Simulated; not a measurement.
The same path of BClH2O (5 atoms, charge 0, multiplicity 1) was run twice with different band settings. Lost on the way: B1–O2, B1–H4. Made: O2–H4.

Method: RKS revPBE-D4/def2-TZVP.

Relaxed end points:

```xyz
5
Properties=species:S:1:pos:R:3
B 0.374 -0.013 0.065
O 0.557 -0.122 1.405
H -0.280 -0.211 1.896
H 1.323 0.102 -0.653
Cl -1.257 -0.037 -0.651
```

```xyz
5
Properties=species:S:1:pos:R:3
B -0.086 -0.396 -1.007
O 0.748 0.366 1.477
H 0.493 -0.439 1.962
H 1.287 0.023 0.736
Cl -1.725 0.165 -1.106
```

Common settings: movable images 7; climbing image yes; spring 5.0 eV/Å²; optimiser quadratic models (default); start path through a guess of the saddle point; iteration limit 60; end points relaxed.

| run | force threshold |
| --- | --- |
| 1 | 0.05 eV/Å |
| 2 | 0.5 eV/Å |

Task: What does each run give, and how far can it be trusted?

Result: Run 1: converged after 19 iterations, highest image 4.520 eV above the first end. The profile has 2 maxima (images 1, 5) with wells between them (image 2): this band takes more than one step, which may be the mechanism or a detour left from its start path. Neighbouring images differ by up to 2.7 eV, so the band resolves the path poorly. A vibrational analysis at the climbing image gives one clearly imaginary mode, 1192i cm⁻¹: a first-order saddle point.
Run 2: converged after 10 iterations, highest image 4.307 eV above the first end. The threshold of 0.5 eV/Å is loose, so the images may lie well off the minimum-energy path. The profile has 2 maxima (images 2, 6) with wells between them (image 3): this band takes more than one step, which may be the mechanism or a detour left from its start path. Neighbouring images differ by up to 2.3 eV, so the band resolves the path poorly. The order of the point at the top wasn't checked.
The orbitals stay closed-shell, which can raise the energy where a bond breaks towards radicals; this wasn't checked here.

Wall-clock times: revPBE-D4/def2-TZVP relaxation (2 runs, 5 atoms), 6 to 15 s each; revPBE-D4/def2-TZVP vibrational analysis, 23 s; revPBE-D4/def2-TZVP path search (2 runs, 5 atoms), 79 s to 2.5 min each. They ran on 2 threads of Intel Xeon Platinum 8259CL (Skylake/Cascade Lake). Launch command: `dft run input.yaml --threads 2 --pin off --max-ram 3072MiB --backend cpu --events-out ev --progress --plain --runs-dir out`. The times give a sense of scale, and aren't a controlled comparison. The hosts were shared with other jobs. The program was a development build.
